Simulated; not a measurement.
PBE against CCSD(T) for S2. Each level is taken at its own relaxed geometries (where no basis is named, def2-TZVP; correlated levels with the program's default frozen cores; DFT functionals carry a dispersion term only where D3 is named; B3LYP without a tag has the VWN-RPA local term).

The structure compared is the lowest at CCSD(T) among those that both levels reach and that pass the checks made (modes over 15 cm⁻¹, clear bonding, no singlet with degenerate open orbitals and, where defined, T1 under 0.022 for singlets or 0.03 for open shells and <S²> within 0.1 of the pure value). Its geometry at PBE:

```xyz
2

S      0.9554    -0.0208     0.0210
S     -0.9554     0.0208    -0.0210
```
Charge 0, spin multiplicity 3.

```tsv
quantity	B3LYP/6-31G*	PBE	r2SCAN	r2SCANh	B3LYP (VWN5)	PBE0	CCSD(T)
mean S–S bond of the triplet (Å)	1.928	1.912	1.896	1.889	1.904	1.886	___
highest mode of the triplet (cm⁻¹)	701	701	731	746	714	752	___
```

**Question.** Estimate the withheld CCSD(T) values from the levels shown.

**Answer.** 
- mean S–S bond of the triplet (Å), CCSD(T): 1.906
- highest mode of the triplet (cm⁻¹), CCSD(T): 715

PBE − CCSD(T): mean S–S bond of the triplet (Å) +0.005; highest mode of the triplet (cm⁻¹) -14.

Open shells are unrestricted. CCSD(T) started from a stationary point reached with r2SCANh/def2-TZVP. Multiplicity 1 is left out (one determinant for a degenerate state at CCSD(T)). Multiplicity 5 is left out (borderline bonding at CCSD(T)). The multiplicity alone is fixed; the levels may sit in different spatial states. 

CCSD(T) is a level with limits of its own, so these are differences from it and not errors. Differences are taken before rounding.
Like structures have the same bonds, angles within 12° and torsions within 30°; open shells and d-metal species must also agree within 0.045 Å and 12 % in the top mode, and such a diatomic may not be both longer by over 0.015 Å and stiffer by over 3 % at one level, to screen out the grossest mismatches of electronic state.
Bonds are judged by distance (1.2 times the sum of covalent radii, 1.32 for bridging hydrogen, 1.5 where pieces are held stiffly; atoms across a flat four-ring of two O, N, S or halogen bridges, and doubly bridged s-block atoms, are not joined).
